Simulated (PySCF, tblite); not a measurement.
Isomers of C5H11P, one GFN2-xTB conformer each. Single-point energies are computed at PBE0/pcSseg-1 (PySCF, gas phase, no added dispersion term), electronic only.

Question: Rank them by PBE0/pcSseg-1 energy, lowest first (kcal/mol).
A. `[CH2:1]=[CH:2][CH2:3][PH:4][CH2:5][CH3:6]` with C1–C2–C3–P4 -109°, C2–C3–P4–C5 165°, C3–P4–C5–C6 -169°
B. `[CH3:1][CH2:2][PH:3][CH:4]1[CH2:5][CH2:6]1` with C1–C2–P3–C4 167°, C2–P3–C4–C5 -71°
C. `[CH3:1][CH2:2][CH2:3][P:4]1[CH2:5][CH2:6]1` with C1–C2–C3–P4 -64°, C2–C3–P4–C5 159°

Answer: C (0.0), A (6.2), B (8.4).

Neighbours under 2.5 kcal/mol apart (C=CCPCC and CCPC1CC1) can change places with a better method, another conformer or zero-point energy. GFN2-xTB itself gives, in the same order: 0.0, 8.5, 2.7. Both levels put the same isomer lowest; measured from each level's own lowest isomer, the values differ by up to 5.7 kcal/mol (CCPC1CC1: 2.7 against 8.4).

Q: Which frontier levels, dipoles and rotational constants go with these structures?

A: 
```tsv
SMILES	HOMO (eV, PBE0/pcSseg-1)	LUMO (eV)	dipole (D)	A, B, C (MHz)
CCCP1CC1	-7.04	0.76	1.26	5659, 1747, 1591
C=CCPCC	-6.82	0.23	1.29	8886, 1130, 1117
CCPC1CC1	-6.65	0.93	1.39	6995, 1477, 1339
```

Q: What happens when harmonic zero-point energies from GFN2-xTB frequencies are added?

A: 
```csv
SMILES,ZPE (kcal/mol),electronic (kcal/mol),with ZPE (kcal/mol)
CCCP1CC1,92.2,0.0,0.0
C=CCPCC,89.7,6.2,3.7
CCPC1CC1,91.0,8.4,7.2
```

The zero-point energies span 2.5 kcal/mol. The order is unchanged.

Cost: 3 of the runs behind this (PBE0/pcSseg-1 NMR shielding; inputs of 17 atoms) took 47 to 59 s of wall time each, on one thread (processor not recorded).
